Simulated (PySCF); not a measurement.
# CH3NS (thioformamide) at 6 levels

Wanted: a comparison of 6 runs (HF/STO-3G, HF/3-21G, B3LYP/6-31G*, PBE0/def2-SVP, SVWN5/def2-TZVP) of CH3NS (thioformamide). The job is set up through a Python script.

The results are computed with PySCF 2.14.0.

**1. The system as given**

CH3NS has 6 atoms, charge 0, and is taken as a singlet. As SMILES, `NC=S`. Geometry: relaxed at PBE0-D4/def2-TZVP. This is one conformer, not always the lowest.

Bond lengths: N1–C2 1.334 Å, C2–S3 1.630 Å, N1–H4 1.007 Å, N1–H5 1.005 Å, C2–H6 1.092 Å. Angles: N1–C2–S3 126.0°, N1–C2–H6 112.7°, S3–C2–H6 121.3°, C2–N1–H4 119.2°, C2–N1–H5 121.6°, H4–N1–H5 119.2°.

**2. Energy and forces at HF/STO-3G (run 1)**

File calc.py:

```python
# NC=S
import pyscf.grad
from pyscf import gto

system = gto.M(
    atom='''
N   -0.636300  -0.048520  -0.353380
C    0.513110   0.141070   0.297200
S    1.569440  -1.020450   0.735440
H   -0.905950  -0.983900  -0.612500
H   -1.239950   0.718840  -0.591650
H    0.699650   1.192950   0.524900
''',
    basis='sto-3g',
    spin=0,
    max_memory=1860,
    verbose=4,
)

mf = system.RHF()
mf.conv_tol = 1e-10
mf.kernel()
if not mf.converged:
    mf = mf.newton().run(mf.mo_coeff, mf.mo_occ)

etot = mf.e_tot
print(f'total energy: {etot:.8f} hartree')
grad = mf.Gradients().kernel()
dip = mf.dip_moment()
pop, q = mf.mulliken_pop()
```

Launch:

```console
$ OMP_NUM_THREADS=1 python calc.py
```

Log:

```text
PySCF version 2.14.0

[... 60 lines left out ...]
converged SCF energy = -486.000296304083
total energy: -486.00029630 hartree
[... 12 lines left out ...]
Dipole moment(X, Y, Z, Debye): -2.64830,  1.45590, -1.27313
[... 29 lines left out ...]
charge of    5H =      0.06340
```

It took 1.5 s on 1 thread of Intel Xeon at 2.50GHz (Skylake/Cascade Lake), shared host; peak memory 0.12 GiB.

**3. Energy and gradient at HF/3-21G (run 2)**

File job.py:

```python
from pyscf import gto

mol = gto.M(
    atom='''
N   -0.636300  -0.048520  -0.353380
C    0.513110   0.141070   0.297200
S    1.569440  -1.020450   0.735440
H   -0.905950  -0.983900  -0.612500
H   -1.239950   0.718840  -0.591650
H    0.699650   1.192950   0.524900
''',
    verbose=3,
    max_memory=1860,
    basis='3-21g',
    charge=0,
    spin=0,
)

mf = mol.RHF()
mf.conv_tol = 1e-10
mf.kernel()
if not mf.converged:
    mf = mf.newton().run(mf.mo_coeff, mf.mo_occ)

e_final = mf.e_tot
print('Final energy', e_final)
grad = mf.nuc_grad_method().kernel()
dip = mf.dip_moment()
pop, q = mf.mulliken_pop()
```

Launch:

```console
$ OMP_NUM_THREADS=1 python job.py
```

Log:

```text
converged SCF energy = -489.09775784205
Final energy -489.0977578420496
--------------- RHF gradients ---------------
         x                y                z
0 N    -0.0025661849    -0.0003459418    -0.0014325925
1 C     0.0337744370    -0.0399320602     0.0136680256
2 S    -0.0286633559     0.0300160116    -0.0120713172
3 H    -0.0003682457    -0.0070565193    -0.0010436964
4 H    -0.0033212754     0.0061196942    -0.0010906012
5 H     0.0011446249     0.0111988155     0.0019701817
----------------------------------------------
Dipole moment(X, Y, Z, Debye): -4.05489,  2.69969, -1.89294
 ** Mulliken pop  **
pop of  0 N 1s            1.98711
pop of  0 N 2s            0.36600
pop of  0 N 3s            1.28251
pop of  0 N 2px           0.61544
pop of  0 N 2py           0.58632
pop of  0 N 2pz           0.68175
pop of  0 N 3px           0.69565
pop of  0 N 3py           0.70618
pop of  0 N 3pz           0.90614
pop of  1 C 1s            1.98780
pop of  1 C 2s            0.40485
pop of  1 C 3s            0.97647
pop of  1 C 2px           0.52011
pop of  1 C 2py           0.61828
pop of  1 C 2pz           0.36206
pop of  1 C 3px           0.30747
pop of  1 C 3py           0.61153
pop of  1 C 3pz           0.42044
pop of  2 S 1s            1.99870
pop of  2 S 2s            1.96387
pop of  2 S 3s            0.98266
pop of  2 S 4s            0.94322
pop of  2 S 2px           1.96237
pop of  2 S 2py           1.96307
pop of  2 S 2pz           1.96329
pop of  2 S 3px           0.78816
pop of  2 S 3py           0.80281
pop of  2 S 3pz           0.78733
pop of  2 S 4px           0.55717
pop of  2 S 4py           0.50214
pop of  2 S 4pz           0.77341
pop of  3 H 1s            0.42980
pop of  3 H 2s            0.18330
pop of  4 H 1s            0.43671
pop of  4 H 2s            0.19224
pop of  5 H 1s            0.47227
pop of  5 H 2s            0.26138
 ** Mulliken atomic charges  **
charge of    0N =     -0.82710
charge of    1C =     -0.20901
charge of    2S =      0.01181
charge of    3H =      0.38690
charge of    4H =      0.37105
charge of    5H =      0.26636
```

Run time: 2.1 s. Hardware: 1 thread of Intel Xeon at 2.50GHz (Skylake/Cascade Lake), shared host; peak memory 0.12 GiB.

Run 3 isn't shown in full; the table further down has it.

**4. Energy and gradient at B3LYP/6-31G(d) (Cartesian functions) (run 4)**

File job.py:

```python
import pyscf.grad
from pyscf import gto, dft

mol = gto.M(
    atom='''
N     -1.202433    -0.091690    -0.667791
C      0.969637     0.266584     0.561627
S      2.965812    -1.928371     1.389780
H     -1.711997    -1.859302    -1.157457
H     -2.343166     1.358411    -1.118056
H      1.322147     2.254349     0.991917
''',
    basis='6-31g*',
    verbose=4,
    max_memory=1860,
    unit='bohr',
    cart=True,
)

mf = dft.RKS(mol)
mf.xc = 'b3lyp'
mf.grids.level = 5
mf.conv_tol = 1e-10
mf.kernel()
if not mf.converged:
    mf = mf.newton().run(mf.mo_coeff, mf.mo_occ)

energy = mf.e_tot
print(f'total energy: {energy:.8f} hartree')
grad = mf.Gradients().kernel()
mf.analyze()
```

Launch:

```console
$ OMP_NUM_THREADS=1 python job.py
```

Log:

```text
PySCF version 2.14.0

[... 91 lines left out ...]
Total Energy =                        -492.846931350074556
[... 7 lines left out ...]
MO #1   energy= -88.8323214318247  occ= 2
[... 5 lines left out ...]
MO #7   energy= -5.8514066526113   occ= 2
[... 5 lines left out ...]
MO #13  energy= -0.386319488026497 occ= 2
[... 5 lines left out ...]
MO #19  energy= 0.0951046739287449 occ= 0
[... 5 lines left out ...]
MO #25  energy= 0.425029658316702  occ= 0
[... 5 lines left out ...]
MO #31  energy= 0.691917906742967  occ= 0
[... 5 lines left out ...]
MO #37  energy= 0.887414905091234  occ= 0
[... 5 lines left out ...]
MO #43  energy= 1.41628943555415   occ= 0
[... 5 lines left out ...]
MO #49  energy= 2.33554071666116   occ= 0
[... 5 lines left out ...]
MO #55  energy= 4.19211547116876   occ= 0
[... 25 lines left out ...]
pop of  1  C 3pz          0.00365
pop of  1  C 3dxx         0.00207
pop of  1  C 3dxy         0.00231
pop of  1  C 3dxz         0.00284
pop of  1  C 3dyy         0.00251
pop of  1  C 3dyz         0.00107
pop of  1  C 3dzz         0.00202
pop of  2  S 1s           1.99999
pop of  2  S 2s           1.99970
pop of  2  S 3s           1.78633
pop of  2  S 4s           0.01138
pop of  2  S 2px          1.99989
pop of  2  S 2py          1.99989
pop of  2  S 2pz          1.99990
pop of  2  S 3px          1.45074
pop of  2  S 3py          1.46290
pop of  2  S 3pz          1.50260
pop of  2  S 4px          0.00671
pop of  2  S 4py          0.00801
pop of  2  S 4pz          0.00203
pop of  2  S 3dxx         0.00150
pop of  2  S 3dxy         0.00705
pop of  2  S 3dxz         0.00229
pop of  2  S 3dyy         0.00103
pop of  2  S 3dyz         0.00320
pop of  2  S 3dzz         0.00218
pop of  3  H 1s           0.73934
pop of  3  H 2s           0.01666
pop of  4  H 1s           0.74753
pop of  4  H 2s           0.01555
pop of  5  H 1s           0.87411
pop of  5  H 2s           0.01077
 ** Mulliken atomic charges  **
charge of    0N =     -0.31251
charge of    1C =     -0.03620
charge of    2S =     -0.24734
charge of    3H =      0.24400
charge of    4H =      0.23693
charge of    5H =      0.11512
Dipole moment(X, Y, Z, Debye): -3.71415,  2.14495, -1.77301
```

Wall time 17 s (1 thread of Intel Xeon at 2.50GHz (Skylake/Cascade Lake), shared host); peak memory 0.56 GiB.

Run 5 isn't shown in full; the table further down has it.

**5. Energy and forces at SVWN5/def2-TZVP (run 6)**

File job.py:

```python
import pyscf.grad
from pyscf import gto, dft

mol = gto.Mole()
mol.atom = [
    ('N', (-0.636300, -0.048520, -0.353380)),
    ('C', (0.513110, 0.141070, 0.297200)),
    ('S', (1.569440, -1.020450, 0.735440)),
    ('H', (-0.905950, -0.983900, -0.612500)),
    ('H', (-1.239950, 0.718840, -0.591650)),
    ('H', (0.699650, 1.192950, 0.524900)),
]
mol.basis = 'def2-tzvp'
mol.max_memory = 1860
mol.verbose = 3
mol.build()

ks = dft.RKS(mol, xc='svwn')
ks.conv_tol = 1e-10
ks.grids.level = 5
ks.kernel()
if not ks.converged:
    ks = ks.newton().run(ks.mo_coeff, ks.mo_occ)

energy = ks.e_tot
print(f'total energy: {energy:.8f} hartree')
grad = ks.Gradients().kernel()
ks.analyze()
```

Launch:

```console
$ OMP_NUM_THREADS=1 python job.py
```

Log:

```text
converged SCF energy = -490.728241026479
[... 17 lines left out ...]
MO #7   energy= -5.6410072131989   occ= 2
[... 9 lines left out ...]
MO #17  energy= -0.0771224235788175 occ= 0
[... 9 lines left out ...]
MO #27  energy= 0.276886268207331  occ= 0
[... 9 lines left out ...]
MO #37  energy= 0.436909568278146  occ= 0
[... 9 lines left out ...]
MO #47  energy= 0.975602125423562  occ= 0
[... 9 lines left out ...]
MO #57  energy= 1.46793510685028   occ= 0
[... 9 lines left out ...]
MO #67  energy= 1.73888093250905   occ= 0
[... 9 lines left out ...]
MO #77  energy= 2.22206877655015   occ= 0
[... 9 lines left out ...]
MO #87  energy= 2.93125855561839   occ= 0
[... 9 lines left out ...]
MO #97  energy= 3.66944061950899   occ= 0
[... 9 lines left out ...]
MO #107 energy= 4.98950974235783   occ= 0
[... 9 lines left out ...]
MO #117 energy= 31.6927382273773   occ= 0
[... 7 lines left out ...]
Dipole moment(X, Y, Z, Debye): -3.45916,  1.92162, -1.66036
```

It took 44 s on 1 thread of Intel Xeon at 2.50GHz (Skylake/Cascade Lake), shared host; peak memory 0.67 GiB.

**6. The series**

```csv
run,level,integration grid,Cartesian functions,energy (Eh),dipole moment (D),HOMO energy (eV),LUMO energy (eV),wall time
1,HF/STO-3G,–,no,-486.000296,3.28,-5.47,7.27,1.5 s
2,HF/3-21G,–,no,-489.097758,5.23,-8.93,3.17,2.1 s
3,B3LYP/6-31G* (spherical functions),5,no,-492.842196,4.65,-5.79,-0.85,21 s
4,B3LYP/6-31G* (Cartesian functions),5,yes,-492.846931,4.64,-5.79,-0.85,17 s
5,PBE0/def2-SVP,5,no,-492.406129,4.39,-5.97,-0.64,21 s
6,SVWN5/def2-TZVP,5,no,-490.728241,4.29,-5.15,-2.10,44 s
```

**7. Summary of results**

| quantity | value |
| --- | --- |
| run 6: total energy | -490.72824 Eh |
| run 6: dipole moment | 4.29 D |
| run 6: HOMO energy | -5.15 eV |
| run 6: LUMO energy | -2.10 eV |
| run 6: HOMO–LUMO gap | 3.06 eV |
| run 6: largest force on an atom | 0.583 eV/Å |

What this shows: The dipole moment (its size) runs from 3.28 D (HF/STO-3G) to 5.23 D (HF/3-21G). The HOMO–LUMO gap runs from 3.06 eV (SVWN5/def2-TZVP) to 12.74 eV (HF/STO-3G). The two ends differ in method and basis. Totals of different functionals can't be ranked against each other. In run 1 the basis is minimal, so the values are rough. All runs together took 1.8 min, the longest 44 s.
